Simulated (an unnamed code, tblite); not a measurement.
Elastic constant C44 (GPa) of a set of tetrahedrally bonded semiconductors and semimetals (20 solids), computed with GFN2-xTB tight binding with its D4 term, in tblite, supercell at the zone centre, Fermi filling at 1000 K (free energies), no spin polarisation (tblite) and with PBE (unnamed code, plane waves, PAW). The set holds measured phases with no doubt noted on the run or the magnetic state but for the caveats below. 6 more of the class have both values but aren't in it, for one of these reasons: built or high-temperature cells, doubts on the run or the magnetic state, unlike cells, values of zero, layered or molecular crystals. Solids without a value at one level (not run, failed, or a magnetic order lost), or held back for tests, aren't counted.

All rows, in order of the shift (worked out from unrounded values):

| solid | GFN2-xTB | PBE | shift (%) |
|---|---|---|---|
| zinc-blende AgI (metastable phase) | 13.2 | 9.31 | -30 |
| diamond | 629 | 558 | -11.3 |
| cubic BN | 410 | 442 | +7.8 |
| wurtzite BN (high-pressure phase) | 293 | 330 | +12.6 |
| zinc-blende CuCl | 13.4 | 16.0 | +19.3 |
| zinc-blende BP | 153 | 185 | +21 |
| zinc-blende CuI | 17.8 | 21.7 | +22 |
| diamond-structure Si | 59.6 | 74.2 | +24 |
| zinc-blende GaN (metastable phase) | 112 | 145 | +30 |
| 2H-SiC | 114 | 151 | +33 |
| zinc-blende ZnS | 33.9 | 46.0 | +36 |
| zinc-blende BAs | 105 | 145 | +38 |
| zinc-blende CdTe | 13.2 | 18.6 | +41 |
| zinc-blende AlAs | 36.1 | 51.2 | +42 |
| zinc-blende ZnSe | 22.5 | 37.1 | +65 |
| zinc-blende CdSe | 11.7 | 21.7 | +86 |
| zinc-blende AlP | 29.9 | 60.5 | +102 |
| zinc-blende GaP | 28.5 | 64.5 | +126 |
| zinc-blende GaAs | 19.6 | 51.3 | +162 |
| zinc-blende InP | 14.5 | 41.4 | +186 |

The shift from GFN2-xTB to PBE has a median of +34 %, and eight in ten lie between +5.9 % and +130 %; PBE is the larger in 18 and the smaller in 2 of 20. Each level is at its own cell, so the shift holds the change of volume too.

The unnamed code's runs of these crystals have no spin polarisation.

Spin–orbit coupling is left out, also for the solids with elements from indium on (zinc-blende InP, zinc-blende CuI, zinc-blende AgI, zinc-blende CdTe); its size isn't shown.

Each level is taken at its own relaxed cell, except GFN2-xTB's zinc-blende CuI, whose cell was left at its starting size. Caveats: the method was fitted mainly to molecules (GFN2-xTB: zinc-blende InP, 2H-SiC, zinc-blende GaAs, zinc-blende BAs, zinc-blende BP, zinc-blende CuI and 14 more); the run uses a supercell at the zone centre in place of a k mesh (GFN2-xTB: zinc-blende InP, 2H-SiC, zinc-blende GaAs, zinc-blende BAs, zinc-blende BP, zinc-blende CuI and 14 more). The unnamed code's density-functional and Hartree–Fock values are scalar-relativistic unless marked +SOC, with PAW data made under PBE.
